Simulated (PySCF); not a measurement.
C₅H₈S.
Atom-mapped SMILES: `[CH:1]1=[CH:2][S:3][CH2:4][CH2:5][CH2:6]1` (hydrogens: H7 on C1; H8 on C2; H9, H10 on C4; H11, H12 on C5; H13, H14 on C6)

Structure used (PBE0-D3(BJ)/def2-SVP), in Å, numbered top down from 1:
```
atom  x, y, z in Å
C1     1.467    0.015    0.264
C2     1.205    1.324    0.133
S3    -0.357    2.056   -0.160
C4    -1.417    0.603    0.092
C5    -0.838   -0.654   -0.538
C6     0.466   -1.091    0.123
H7     2.501   -0.270    0.483
H8     2.006    2.064    0.213
H9    -2.387    0.867   -0.354
H10   -1.572    0.464    1.174
H11   -1.579   -1.467   -0.469
H12   -0.668   -0.468   -1.612
H13    0.915   -1.908   -0.466
H14    0.258   -1.533    1.115
```

The calculation used TDDFT CAM-B3LYP/def2-SVPD, vertical, gas phase, core orbitals frozen in the response in PySCF 2.14.0, density-fitted response routines.

Broadening: Gaussians 0.3 eV wide at half height, area fixed by f = 4.319×10⁻⁹ ∫ε dν̃. The cross-section is σ = 3.8235×10⁻²¹ ε cm², given in Mb (10⁻¹⁸ cm²). The width is an assumption, not a result. The curve ends short of the highest state used, and states not computed would add to its high-energy end.

(E (eV), σ (Mb)): (4.75, 0.02), (4.82, 0.14), (4.89, 0.62), (4.95, 1.75), (5.02, 4.45), (5.09, 8.36), (5.15, 11.29), (5.22, 12.21), (5.29, 10.18), (5.36, 7.86), (5.42, 8.40), (5.49, 13.83), (5.56, 23.81), (5.63, 34.92), (5.69, 41.37), (5.76, 41.23), (5.83, 32.41), (5.89, 21.49), (5.96, 10.42), (6.03, 4.31), (6.10, 3.06), (6.16, 4.98), (6.23, 9.46), (6.30, 14.12), (6.36, 16.24), (6.43, 15.87), (6.50, 14.18), (6.57, 13.06), (6.63, 12.44), (6.70, 11.05), (6.77, 8.57), (6.84, 5.76), (6.90, 3.84), (6.97, 2.62), (7.04, 2.42), (7.10, 2.59)

Problem. Where are the band maxima, and which computed states make them?

Solution. 238 nm (5.20 eV), ε about 3200, made up of S1 (99%); 217 nm (5.72 eV), ε about 11000, made up of S2 (27%) and S3 (73%); 194 nm (6.38 eV), ε about 4300, made up of S4 (87%) (ε in L mol⁻¹ cm⁻¹; maxima over ε = 5, shares over 10%). At its high-energy end, 7.10 eV, the curve is still rising (ε about 680, from S8). The states used: S1 5.20 eV (f 0.036); S2 5.62 eV (f 0.047); S3 5.76 eV (f 0.095); S4 6.35 eV (f 0.043); S5 6.56 eV (f 0.011); S6 6.67 eV (f 0.022); S7 6.82 eV (f 0.0069); S8 7.15 eV (f 0.0073); S9 7.61 eV (f 0.029); S10 7.70 eV (f 0.0094).

Problem. Coming from long wavelengths, where does ε first pass 100 L mol⁻¹ cm⁻¹?

Solution. At about 255 nm (4.87 eV), 0.33 eV below S1.

Problem. What would ε be at 5.72 eV, the highest of these maxima, with half the width (0.15 eV)?

Solution. About 15900 L mol⁻¹ cm⁻¹ against 11100, a factor of about 1.4; a lone state at its own centre would give exactly 2.

Problem. On this curve, what absorbance would a 10⁻⁵ mol/L sample give at 222 nm over a 1 cm path?

Solution. 222 nm is 5.585 eV, where ε is about 7300 L mol⁻¹ cm⁻¹, so A = ε c l ≈ 0.073 (Beer–Lambert, with the gas-phase spectrum and the assumed width).

The vertical ionisation energy (ΔSCF) is 7.98 eV, 0.27 eV above S10.

One conformer stands for the species.

Timing: the TDDFT CAM-B3LYP/def2-SVPD run behind this (14 atoms in its input) took 62 s (wall time) on one thread (processor not recorded).
